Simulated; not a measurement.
Input:

Input:
```yaml
crystal:
  periodic: [false, false, false]
  atoms:
    - {symbol: N, position_ang: [-0.00000000, -0.00000000, -1.20500663]}
    - {symbol: N, position_ang: [-0.00000000, -0.00000000, -0.06983899]}
    - {symbol: O, position_ang: [0.00000000, 0.00000000, 1.11548992]}
basis:
  gaussian:
    orbitals: cc-pVQZ
hamiltonian:
  xc: pbe
total_charge: 1
magnetization: {spin_polarized: true, initial_magnetization: 1}
correlation: {method: rpa, electrons: outside_noble_gas}
```

Task: Predict the final energy.

Result: -184.25930 Eh (RPA@PBE/cc-pVQZ). The basis has 165 functions.
